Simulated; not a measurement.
Ideal-gas functions of H$_{4}$OSi$_{2}$, SMILES `[SiH]O[SiH3]` at 400 K and 1 bar, from a frequency run at PBE0-D4/def2-TZVP.

Molar mass 76.2 g/mol, point group Cs (symmetry number 1), electronic degeneracy 1, moments of inertia 12.032, 153.609, 159.709 u Å². Harmonic wavenumbers (cm⁻¹, unscaled): 77, 142, 225, 609, 721, 725, 886, 951, 952, 964, 1064, 1918, 2228, 2242, 2244.

Use S(trans) = R[1.5 ln M + 2.5 ln T − 1.1517]; rotational temperatures θ = 24.2544 K / I; S(rot) = R[ln(√π/σ · √(T³/θAθBθC)) + 1.5]; for each mode x = 1.438777 ν̃/T, S = R[x/(eˣ − 1) − ln(1 − e⁻ˣ)] and H = RT x/(eˣ − 1); 1 cm⁻¹ = 0.0119627 kJ/mol; R = 8.31446 J/(mol·K).

Problem. By hand: the entropy, in J/(mol·K).

Solution. Translation 169.0. Rotation: θ = 2.0158, 0.1579, 0.1519 K, giving 104.5. Vibration, mode by mode: 19.02, 13.99, 10.30, 3.28, 2.39, 2.36, 1.49, 1.24, 1.23, 1.19, 0.89, 0.07, 0.02, 0.02, 0.02, in all 57.5. Electronic 0.0. Sum 331.0 J/(mol·K).

Problem. By hand: H − E and G − E in kJ/mol, counted from the electronic energy.

Solution. Zero-point energy ½ × 15948 × 0.0119627 = 95.4; thermal vibration 11.8; translation, rotation and pV give 4 RT = 13.3. H − E = 120.5 kJ/mol, and G − E = 120.5 − 400 × 331.0/1000 = -11.9 kJ/mol.

Vibration gives 17 % of the entropy, 33.0 J/(mol·K) of it from the modes under 150 cm⁻¹: soft modes count most, and the harmonic formula is weakest for them.

Wall-clock times of runs on this molecule (7 atoms): PBE0-D4/def2-TZVP relaxation, 13 s; PBE0-D4/def2-TZVP vibrational analysis, 63 s. They ran on 2 threads (processor not recorded). The program was a development build.
